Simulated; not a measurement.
System: ethynylsilane, C2H4Si, charge 0, multiplicity 1. 
Geometry from a B3LYP-D3(BJ)/def2-TZVP optimisation:
SMILES: C#C[SiH3]
```xyz
7

C      1.2099     1.5570    -0.0201
C      0.4703     0.6052    -0.0078
Si    -0.6496    -0.8359     0.0108
H      1.8627     2.3970    -0.0310
H     -0.0274    -1.9295     0.7873
H     -0.8900    -1.2872    -1.3765
H     -1.9327    -0.4509     0.6366
```
Charge 0, spin multiplicity 1.


Property: enthalpy of formation at 298 K (from the atomisation energy, B3LYP-D3(BJ)/def2-TZVP harmonic zero-point and thermal terms from the program, and the atoms' enthalpies of formation in the G2/97 table, which holds older values for B and Si; no spin-orbit terms, and no core term in the frozen-core levels), in kJ/mol. Cores are frozen in the correlated levels unless marked. UHF or UKS for open shells. No spin-orbit coupling. Non-relativistic unless marked X2C. The coupled-cluster limit lacks core correlation, which all-electron functionals hold. CBS marks a two-point X^-3 extrapolation of the correlation energy; Hartree-Fock from the larger set (for Q and 5 zeta extrapolated as (X+1)exp(-9√X)). [CCSD(T)-MP2]/basis is that difference in the basis named.

```
level                                                                             program  enthalpy of formation at 298 K (kJ/mol)  minus last row
-------------------------------------------------------------------------  --------------  ---------------------------------------  --------------
HF/STO-3G                                                                         unnamed                                    407.2           171.2
HF/6-31G*                                                                         unnamed                                    926.8           690.8
HF/aug-cc-pV(T+d)Z                                                                unnamed                                    892.5           656.5
HF/cc-pV(T+d)Z                                                                    unnamed                                    893.4           657.4
revPBE/def2-TZVPD                                                                 unnamed                                    293.1            57.1
r2SCAN-D3(BJ)/def2-TZVPD                                                  unnamed + dftd3                                    238.7             2.7
r2SCAN-D4/def2-TZVPD                                                      unnamed + dftd4                                    239.2             3.2
PBE0/def2-TZVPD                                                                   unnamed                                    254.7            18.7
BHLYP-D3(BJ)/def2-TZVPD                                                   unnamed + dftd3                                    296.4            60.4
CAM-B3LYP-D4/def2-TZVPD                                                   unnamed + dftd4                                    231.6            -4.4
LC-wPBE-D3(BJ)/def2-TZVPD                                                 unnamed + dftd3                                    253.1            17.1
wB97X/def2-TZVPD                                                                  unnamed                                    240.8             4.8
B2GP-PLYP-D4/def2-TZVPD                                                   unnamed + dftd4                                    261.4            25.4
B2PLYP/def2-TZVPD                                                                 unnamed                                    259.8            23.8
PBE-QIDH/def2-TZVPD                                                               unnamed                                    263.5            27.5
SCS-MP2/6-31G                                                                     unnamed                                    652.7           416.7
CCSD/aug-cc-pV(D+d)Z                                                              unnamed                                    462.6           226.6
X2C-CCSD(T)/cc-pVTZ-DK                                                            unnamed                                    314.5            78.5
RI-MP2/CBS(aug-cc-pV(T+d)Z,aug-cc-pV(Q+d)Z)+[CCSD(T)-MP2]/aug-cc-pV(Q+d)Z         unnamed                                    232.0            -4.0
CCSD(T)/CBS(cc-pV(T+d)Z,cc-pV(Q+d)Z)                                              unnamed                                    232.1            -3.9
CCSD(T)/CBS(cc-pV(Q+d)Z,cc-pV(5+d)Z)                                              unnamed                                    236.0             0.0
```
